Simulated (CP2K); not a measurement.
**PBE0/TZV2P-MOLOPT-PBE0-GTH (core potential) run of C4H6 (1,2-butadiene)**

What is the energy change on altering one bond length of C4H6 (1,2-butadiene) at PBE0/TZV2P-MOLOPT-PBE0-GTH (core potential)? 

Program for the calculation: CP2K 2026.2.

## (1) Starting point

C4H6: 10 atoms, total charge 0, spin state singlet. SMILES: `C=C=CC`. The coordinates come from a PBE0-D4/def2-TZVP relaxation.

Bond lengths: C1–C2 1.301 Å, C2–C3 1.301 Å, C3–C4 1.498 Å, C1–H5 1.086 Å, C1–H6 1.086 Å, C3–H7 1.089 Å, C4–H8 1.094 Å, C4–H9 1.090 Å, C4–H10 1.094 Å. Some angles: C1–C2–C3 179.8°, C2–C3–C4 124.8°, C2–C1–H5 121.3°, C2–C1–H6 121.3°, C2–C3–H7 117.8°, C4–C3–H7 117.3°, C3–C4–H8 110.7°, C3–C4–H9 111.2°, C3–C4–H10 110.7°, H5–C1–H6 117.4°.

## (2) The energy at PBE0/TZV2P-MOLOPT-PBE0-GTH (core potential)

Contents of run.inp:

```
&FORCE_EVAL
  METHOD Quickstep
  &DFT
    BASIS_SET_FILE_NAME BASIS_MOLOPT_UZH
    BASIS_SET_FILE_NAME BASIS_ADMM_UZH
    POTENTIAL_FILE_NAME POTENTIAL_UZH
    CHARGE 0
    MULTIPLICITY 1
    &QS
      METHOD GPW
      EPS_DEFAULT 1.0E-10
    &END QS
    ! plane-wave cutoff in Ry
    &MGRID
      CUTOFF 400
      REL_CUTOFF 50
      NGRIDS 4
    &END MGRID
    ! isolated system
    &POISSON
      PERIODIC NONE
      POISSON_SOLVER MULTIPOLE
    &END POISSON
    &SCF
      SCF_GUESS ATOMIC
      EPS_SCF 1.0E-06
      MAX_SCF 40
      &OT ON
        MINIMIZER DIIS
        PRECONDITIONER FULL_ALL
      &END OT
      &OUTER_SCF
        EPS_SCF 1.0E-06
        MAX_SCF 5
      &END OUTER_SCF
    &END SCF
    ! functional
    &XC
      &XC_FUNCTIONAL
        &PBE
          SCALE_X 0.75
          SCALE_C 1.0
        &END PBE
      &END XC_FUNCTIONAL
      ! exact exchange
      &HF
        FRACTION 0.25
        &SCREENING
          EPS_SCHWARZ 1.0E-09
          SCREEN_ON_INITIAL_P F
        &END SCREENING
        &INTERACTION_POTENTIAL
          POTENTIAL_TYPE COULOMB
        &END INTERACTION_POTENTIAL
        &MEMORY
          MAX_MEMORY 1050
        &END MEMORY
      &END HF
    &END XC
    &AUXILIARY_DENSITY_MATRIX_METHOD
      ADMM_TYPE ADMMS
      EXCH_CORRECTION_FUNC PBEX
    &END AUXILIARY_DENSITY_MATRIX_METHOD
    &PRINT
      &MOMENTS
        PERIODIC F
        REFERENCE COM
        MAX_MOMENT 1
      &END MOMENTS
      &MO_CUBES
        NLUMO 5
        NHOMO -1
        WRITE_CUBE F
      &END MO_CUBES
      &HIRSHFELD OFF
      &END HIRSHFELD
    &END PRINT
  &END DFT
  ! structure
  &SUBSYS
    &CELL
      ABC [angstrom] 10.4 11.9 9.9
      PERIODIC NONE
    &END CELL
    &COORD
      UNIT bohr
      C     -1.9429597     3.0995288    -1.5262940
      C     -0.4063478     1.2396225    -1.0563002
      C      1.1255776    -0.6233073    -0.5775570
      C      0.9714704    -2.2991731     1.6976166
      H     -3.6633475     2.8139912    -2.6068394
      H     -1.5533360     4.9994594    -0.8575388
      H      2.6337491    -0.9976431    -1.9260467
      H      0.7194565    -4.2730676     1.1373128
      H     -0.6009140    -1.7615838     2.9145246
      H      2.7167081    -2.1977893     2.8011410
    &END COORD
    &TOPOLOGY
      &CENTER_COORDINATES
      &END CENTER_COORDINATES
    &END TOPOLOGY
    &KIND C
      BASIS_SET ORB TZV2P-MOLOPT-PBE0-GTH-q4
      BASIS_SET AUX_FIT admm-tzp-q4
      POTENTIAL GTH-PBE0-q4
    &END KIND
    &KIND H
      BASIS_SET ORB TZV2P-MOLOPT-PBE0-GTH-q1
      BASIS_SET AUX_FIT admm-tzp-q1
      POTENTIAL GTH-PBE0-q1
    &END KIND
  &END SUBSYS
&END FORCE_EVAL
&GLOBAL
  PROJECT_NAME run
  RUN_TYPE ENERGY
  PRINT_LEVEL MEDIUM
&END GLOBAL
```

On the command line:

```sh
$ OMP_NUM_THREADS=1 cp2k.psmp -i run.inp > run.out 2>&1
```

Output:

```text
CP2K| version string:                                       CP2K version 2026.2
[...]
 GLOBAL| Method name                                                        CP2K
[...]
 GLOBAL| Run type                                                         ENERGY
[...]
 DFT| Spin restricted Kohn-Sham (RKS) calculation                            RKS
 DFT| Multiplicity                                                             1
[...]
 DFT| Charge                                                                   0
[...]
 FUNCTIONAL| PBE:
 QS| Method:                                                                 GPW
[...]
 QS| Density cutoff [a.u.]:                                                200.0
[...]
 QS| Relative density cutoff [a.u.]:                                        25.0
[...]
                             - Atoms:                                         10
[...]
                             - Spherical basis functions:                    200
[...]
 Number of electrons:                                                         22
[...]
     1 OT DIIS     0.15E+00    3.5     0.10604657       -23.8366693341 -2.38E+01
[...]
    25 OT DIIS     0.15E+00    2.5     0.00000090       -26.2708304495 -2.19E-10
  *** SCF run converged in    25 steps ***
[...]
  Overlap energy of the core charge distribution:               0.00000635361574
  Self energy of the core charge distribution:                -61.51835316534802
  Core Hamiltonian energy:                                     19.55052642038227
  Hartree energy:                                              24.76109643859197
  Exchange-correlation energy:                                 -6.98855617389212
  Hartree-Fock Exchange energy:                                -2.07555032280495
  Total energy:                                               -26.27083044945510
[...]
                     Mulliken Population Analysis
 #  Atom  Element  Kind  Atomic population                           Net charge
       1     C        1          4.174113                             -0.174113
       2     C        1          3.979629                              0.020371
       3     C        1          4.107385                             -0.107385
       4     C        1          4.148695                             -0.148695
       5     H        2          0.925740                              0.074260
       6     H        2          0.925848                              0.074152
       7     H        2          0.927216                              0.072784
       8     H        2          0.938850                              0.061150
       9     H        2          0.933954                              0.066046
      10     H        2          0.938570                              0.061430
 # Total charge                             22.000000                  0.000000
[...]
  Dipole moment [Debye]
    X=  0.1642868E+00 Y= -0.3677889E+00 Z=  0.2678681E+00  Total=      0.4837480
[...]
 HOMO - LUMO gap [eV] :    7.688912
 ENERGY| Total FORCE_EVAL ( QS ) energy [hartree]            -26.270830449455104
[...]
```

Run time: 66 s. Hardware: 1 thread of Arm Neoverse V2, shared host; peak memory 1.1 GiB.

## (3) The distorted shape at the same level

Contents of run.inp:

```
&GLOBAL
   PROJECT run
   RUN_TYPE ENERGY
   PRINT_LEVEL MEDIUM
&END

&FORCE_EVAL
   METHOD QUICKSTEP
   &DFT
      BASIS_SET_FILE_NAME BASIS_MOLOPT_UZH
      BASIS_SET_FILE_NAME BASIS_ADMM_UZH
      POTENTIAL_FILE_NAME POTENTIAL_UZH
      ! Quickstep
      &QS
         METHOD GPW
         EPS_DEFAULT 1.0E-10
      &END
      &MGRID
         CUTOFF 400
         REL_CUTOFF 50
         NGRIDS 4
      &END
      &POISSON
         PERIODIC NONE
         POISSON_SOLVER MULTIPOLE
      &END
      ! self-consistent field
      &SCF
         SCF_GUESS ATOMIC
         EPS_SCF 1.0E-06
         MAX_SCF 80
         ADDED_MOS 5
         &DIAGONALIZATION
            ALGORITHM STANDARD
         &END
         &MIXING
            METHOD DIRECT_P_MIXING
            ALPHA 0.4
         &END
      &END
      &XC
         &XC_FUNCTIONAL
            &PBE
               SCALE_X 0.75
               SCALE_C 1.0
            &END
         &END
         ! exact exchange
         &HF
            FRACTION 0.25
            &SCREENING
               EPS_SCHWARZ 1.0E-09
            &END
            &MEMORY
               MAX_MEMORY 1050
            &END
         &END
      &END
      &AUXILIARY_DENSITY_MATRIX_METHOD
         ADMM_TYPE ADMMS
         EXCH_CORRECTION_FUNC PBEX
      &END
      &PRINT
         &MOMENTS
            PERIODIC F
            REFERENCE COM
            MAX_MOMENT 1
         &END
         &MO ON
            ENERGIES T
            OCCUPATION_NUMBERS T
            NDIGITS 6
            &EACH
               QS_SCF 0
            &END
            ADD_LAST NUMERIC
         &END
         &HIRSHFELD OFF
         &END
      &END
   &END
   &SUBSYS
      &CELL
         ABC 10.4 12.4 9.9
         PERIODIC NONE
      &END
      &COORD
         C     -1.131253     1.137532    -0.984614
         C     -0.318113     0.153312    -0.735904
         C      0.492547    -0.832508    -0.482564
         C      0.410997    -1.719338     0.721406
         H     -2.041643     0.986432    -1.556414
         H     -0.821990     2.645600    -0.453790
         H      1.290637    -1.030598    -1.196154
         H      0.277637    -2.763878     0.424906
         H     -0.421073    -1.434858     1.365366
         H      1.334537    -1.665688     1.305366
      &END
      &TOPOLOGY
         &CENTER_COORDINATES
         &END
      &END
      &KIND C
         BASIS_SET ORB TZV2P-MOLOPT-PBE0-GTH-q4
         BASIS_SET AUX_FIT admm-tzp-q4
         POTENTIAL GTH-PBE0-q4
      &END
      &KIND H
         BASIS_SET ORB TZV2P-MOLOPT-PBE0-GTH-q1
         BASIS_SET AUX_FIT admm-tzp-q1
         POTENTIAL GTH-PBE0-q1
      &END
   &END
&END
```

On the command line:

```sh
$ OMP_NUM_THREADS=1 cp2k.psmp -i run.inp > run.out 2>&1
```

Output, cut to the lines that bear on the results:

```text
CP2K| version string:                                       CP2K version 2026.2
[...]
 GLOBAL| Method name                                                        CP2K
[...]
 GLOBAL| Run type                                                         ENERGY
[...]
 DFT| Spin restricted Kohn-Sham (RKS) calculation                            RKS
 DFT| Multiplicity                                                             1
[...]
 DFT| Charge                                                                   0
[...]
 FUNCTIONAL| PBE:
 QS| Method:                                                                 GPW
[...]
 QS| Density cutoff [a.u.]:                                                200.0
[...]
 QS| Relative density cutoff [a.u.]:                                        25.0
[...]
                             - Atoms:                                         10
[...]
                             - Spherical basis functions:                    200
[...]
 Number of electrons:                                                         22
[...]
     1 P_Mix/Diag. 0.40E+00    3.5     1.08508463       -23.6760121548 -2.37E+01
[...]
    16 DIIS/Diag.  0.32E-06    2.6     0.00000042       -26.1929598079 -4.69E-12
  *** SCF run converged in    16 steps ***
[...]
  Overlap energy of the core charge distribution:               0.00000595616492
  Self energy of the core charge distribution:                -61.51835316534802
  Core Hamiltonian energy:                                     19.22238020624609
  Hartree energy:                                              25.02864196264613
  Exchange-correlation energy:                                 -6.88813618507879
  Hartree-Fock Exchange energy:                                -2.03749858255030
  Total energy:                                               -26.19295980791996
[...]
                     Mulliken Population Analysis
 #  Atom  Element  Kind  Atomic population                           Net charge
       1     C        1          4.237380                             -0.237380
       2     C        1          3.966319                              0.033681
       3     C        1          4.098696                             -0.098696
[...]
  Dipole moment [Debye]
    X=  0.3271752E+00 Y= -0.8701163E+00 Z=  0.2932584E+00  Total=      0.9747546
 ENERGY| Total FORCE_EVAL ( QS ) energy [hartree]            -26.192959807919955
[...]
```

Wall time 43 s (1 thread of Arm Neoverse V2, shared host); peak memory 1.1 GiB.

## (4) Summary of results

At PBE0/TZV2P-MOLOPT-PBE0-GTH (core potential):

```
                                                         quantity         value
                                        first shape: total energy  -26.27083 Eh
                                       first shape: dipole moment        0.48 D
                                         first shape: HOMO energy      -7.20 eV
                                         first shape: LUMO energy       0.49 eV
                                       first shape: HOMO–LUMO gap       7.69 eV
                                    distorted shape: total energy  -26.19296 Eh
                                   distorted shape: dipole moment        0.97 D
                                     distorted shape: HOMO energy      -7.15 eV
                                     distorted shape: LUMO energy      -0.86 eV
                                   distorted shape: HOMO–LUMO gap       6.30 eV
energy change with the C1–H6 bond stretched from 1.086 to 1.628 Å      2.119 eV
```

With the C1–H6 bond stretched from 1.086 to 1.628 Å the energy rises by 2.12 eV (49 kcal/mol).
